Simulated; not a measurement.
Molecule: PH₃, charge 0, multiplicity 3. 
Structure (B3LYP-D3(BJ)/def2-TZVP minimum search):
```xyz
4

P     -0.0702     0.0069     0.0178
H      0.0448     1.5445     0.0807
H      1.2917    -0.1273    -0.3269
H     -0.2829    -1.5211    -0.0205
```
Charge 0, spin multiplicity 3.

Parts of the frozen-core correlation energy in cc-pV(D+d)Z (hartree). Frozen orbitals: 5; correlated occupied orbitals by spin: 5 and 3; virtual: 28 and 30.

| term | value |
|---|---|
| reference (HF) | -342.36820 |
| MP2 opposite-spin | … |
| MP2 same-spin | … |
| CCSD correlation | -0.14593 |
| (T) | -0.00339 |
| CCSDT minus CCSD(T) | -0.00084 |
| CCSDT(Q) minus CCSD(T) | -0.00095 |
| T1 diagnostic | 0.016 |
| largest doubles amplitude | 0.068 |
| <S^2> of the reference | … |

Task: What belongs in the gaps?

Result: 
- MP2 opposite-spin, value: -0.09529
- MP2 same-spin, value: -0.02056
- <S^2> of the reference, value: 2.037
